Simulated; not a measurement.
Input:

Input:
```yaml
crystal:
  periodic: [false, false, false]
  atoms:
    - {symbol: Li, position_ang: [0.00000000, 0.00000000, 0.00000000]}
basis:
  gaussian:
    orbitals: def2-TZVPD
hamiltonian:
  xc: {name: r2SCAN}
total_charge: -1
scf: {lower_state_search: full}
```

Problem. Which total energy does the run end on?

Solution. -7.48952 Eh (r2SCAN/def2-TZVPD). The basis has 17 functions.
